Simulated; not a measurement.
Elastic constant C12 of cubic perovskite KNbO3 (cubic high-temperature phase) at several levels of theory

No measured value is used here.

```tsv
level (code)	value (GPa)	cell (Å³/atom)
LDA	81.2	12.36
PBE	…	13.06
PBEsol	…	12.67
r²SCAN	80.8	12.76
HSE06	85.3	12.62
PBE0	85.7	12.61
```

Problem. What belongs in the gaps?

Solution. 
- PBE, value (GPa): 73.4
- PBEsol, value (GPa): 76.5

LDA, PBE, PBEsol, r²SCAN, HSE06, PBE0: the relaxation could not lower the start's symmetry, so the cell can be a saddle point above a distorted one. Each level is taken at its own relaxed cell. Cutoffs differ between the levels. The program's density-functional and Hartree–Fock values are scalar-relativistic unless marked +SOC, with PAW data made under PBE.
